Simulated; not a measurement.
**2H WSe₂: smallest direct gap on the k points sampled by level of theory**

No measured value is used here.

```csv
level (code),value (eV)
LDA,1.53
PBE,1.55
PBEsol,1.54
r²SCAN,1.67
HSE06,?
```

Some entries are withheld; supply them.


- HSE06, value (eV): 2.00

At these levels the smallest gap is indirect and lower: LDA 0.90, PBE 0.95, PBEsol 0.91, r²SCAN 1.07, HSE06 1.42 eV. Computed values are for a static lattice. Levels without +SOC have no spin–orbit coupling; where heavier elements are present it shifts gaps, mostly down, and can invert bands. The crystal itself was run without spin with LDA, PBE, PBEsol, r²SCAN, HSE06; a magnetic state was not tried in these runs. Values are at the measured cell. Cutoffs and k meshes differ between the levels. The program's density-functional and Hartree–Fock values are scalar-relativistic unless marked +SOC, with PAW data made under PBE.
